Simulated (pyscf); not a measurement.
H₂P–In [singlet] + hydrogen (H₂) -> HP=InH + hydrogen (H₂), a concerted two-bond exchange (singlet surface; H–P, H–H broken, H–H, H–In formed). PySCF, gas phase, ωB97X-D3(BJ)/def2-SVP geometries. Energies in kJ/mol from the separated reactants.

Small-basis levels: PySCF, no dispersion term, spherical d functions. 

Problem. In single points MP2/6-31G*+LANL2DZ puts the saddle at 361.5 kJ/mol and the reaction energy at +121.6 kJ/mol. Should these be trusted to within a few kcal/mol? Compare with ωB97M-D3(BJ)/def2-TZVP.

Solution. ωB97M-D3(BJ)/def2-TZVP gives ΔE‡ = 330.8 kJ/mol and ΔE = +119.6 kJ/mol. MP2/6-31G*+LANL2DZ lies 30.8 kJ/mol over it in the barrier and 1.9 kJ/mol over it in the reaction energy, so on this step it does not hold to within 12.6 kJ/mol. ωB97M-D3(BJ)/def2-TZVP has limits of its own. The same reactants have a lower exit, to PH₃ + InH [singlet] (barrier +114.4 kJ/mol at ωB97M-D3(BJ)/def2-TZVP, against +330.8 kJ/mol here). One saddle was located; it need not be the lowest between these sides. A restricted solution here is unstable towards spin polarisation, so biradical character is likely and single-reference numbers are less safe. In the def2 sets elements past Kr carry core potentials, without spin-orbit coupling.
